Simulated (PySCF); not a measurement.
Isomers of C4H5N, mass 67.042 u with the commonest isotopes. Method used: PySCF, PBE0-D3(BJ)/def2-SVP geometry optimisation, gas phase. One conformer each, none proved a minimum here; rigid rotors.

Task: Order these by dipole moment, largest first.
A. `[CH2:1]=[CH:2][C:3]1=[N:4][CH2:5]1` with C1–C2–C3–N4 180°
B. `C#C[C@@H]1CN1`
C. `N#CC1CC1`

Result: C (4.15 D), A (2.88 D), B (1.33 D).

Task: Order these by rotational constant A, smallest first.
A. `C#C[C@@H]1CN1`
B. `N#CC1CC1`
C. `[CH2:1]=[CH:2][C:3]1=[N:4][CH2:5]1` with C1–C2–C3–N4 180°

Result: B (16026 MHz), C (16618 MHz), A (17269 MHz).

```
       SMILES  point group  Ia (u·Å²)  Ib (u·Å²)  Ic (u·Å²)      κ  μa (D)  μb (D)  μc (D)
C#C[C@@H]1CN1           C1      29.26     148.68     155.02  -0.98    0.60    0.88    0.79
    C=CC1=NC1           Cs      30.41     139.80     166.75  -0.91    2.56    1.32    0.00
     N#CC1CC1           Cs      31.53     146.81     154.85  -0.97    4.06    0.00    0.84
```

Timing: 3 timed runs behind this (PBE0-D3(BJ)/def2-SVP geometry optimisation; inputs of 10 atoms) took 11 to 15 s of wall time each, on one thread of AMD EPYC 9R45 (where recorded). Some hosts were shared with other jobs, which can slow a run.
